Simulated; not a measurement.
Input for the program: U-r2SCAN/cc-pV(T+d)Z on PH3 (SMILES P), a point of a bond scan (R = 1.135 Å). Files ending in .json are basis or fitting sets from the Basis Set Exchange.

Input:
```yaml
crystal:
  periodic: [false, false, false]
  atoms:
    - {symbol: P, position_ang: [-0.00103210, 0.00010287, 0.12823017]}
    - {symbol: H, position_ang: [-0.38493688, 0.87032378, -0.49110303]}
    - {symbol: H, position_ang: [1.19074613, -0.12373938, -0.63150938]}
    - {symbol: H, position_ang: [-0.69435148, -0.96568273, -0.64600679]}
basis:
  gaussian:
    orbitals: cc-pV_T+d_Z.json
hamiltonian:
  xc: {name: r2SCAN}
magnetization: {spin_polarized: true, initial_magnetization: 0}
```

The log:

```
WARN dft: RAYON_NUM_THREADS=2 ignored (pool sized by the plan → 2); use --threads N
Functional definition: r2SCAN
integrals: 0.01 GiB planned
481 factors; their error is unknown
mean field: 0.21 GiB planned
mean field evaluation 1: about -9334.4901 eV, gradient 1.4e1 eV
mean field evaluation 2: about -9334.9320 eV, gradient 1.1e1 eV
mean field evaluation 4: about -9335.5578 eV, gradient 5.6e-1 eV
mean field evaluation 8: about -9335.5559 eV, gradient 3.9e-3 eV
mean field -9335.55586713 eV, -343.0753502501 hartree, gradient 1.3e-5 eV, S^2 0.000000; 0 other end points of the search recorded, 0 dependent functions left out
reference -9335.55587596 eV, -343.0753505743 hartree; 9, 9 occupied and 72, 72 virtual orbitals, 481 factors
Total energy: -9335.55587596 eV, -343.0753505743 hartree
```

Self-consistency was reached.

Cost: very roughly 1.8 core-seconds.
